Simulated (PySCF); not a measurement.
1,2,4-triazine, C₃H₃N₃, SMILES c1cnncn1, point group Cs.

Force field and properties: PBE0/pcSseg-1 (PySCF, grid level 2). Vibrational terms come from second-order perturbation theory with semi-diagonal cubic constants, by steps of ±0.6 along the normal coordinates of each isotopologue. The parent has the commonest isotopes.

Equilibrium geometry (Å):

| atom | x | y | z |
| --- | --- | --- | --- |
| C1 | -0.8412 | -0.6444 | 0.1536 |
| C2 | -0.9636 | 0.7153 | -0.1227 |
| N3 | 0.1026 | 1.4802 | -0.3200 |
| N4 | 1.2985 | 0.9213 | -0.2486 |
| C5 | 1.3721 | -0.3785 | 0.0173 |
| N6 | 0.3512 | -1.2105 | 0.2267 |
| H7 | -1.7135 | -1.2783 | 0.3166 |
| H8 | -1.9293 | 1.2125 | -0.1898 |
| H9 | 2.3774 | -0.7936 | 0.0660 |

An isotope shift is δ(isotopologue) − δ(parent), that is, the negative of the change in the averaged GIAO shielding; n counts bonds from the nearest label (0: the labelled atom itself). These are computed values; those of heavy atoms are rounded to 5 ppb, about the numerical noise.

Question: What isotope shifts arise with ¹⁵N at 4?

Answer: 
| nucleus | n | 0 K (ppb) | 250 K (ppb) |
| --- | --- | --- | --- |
| N4 | 0 | -95 | -90 |
| N3 | 1 | -60 | -60 |
| C5 | 1 | -30 | -30 |
| C2 | 2 | 10 | 5 |
| N6 | 2 | 5 | 0 |
| H9 | 2 | -1 | -1 |
| C1 | 3 | 15 | 10 |
| H8 | 3 | 0 | 0 |
| H7 | 4 | 1 | 1 |

The PySCF run behind this (9 atoms in its input) took 16 min (wall time) on one thread of AMD EPYC 7R13, with a peak memory of 0.6 GiB. The host was shared, so the time is rough.
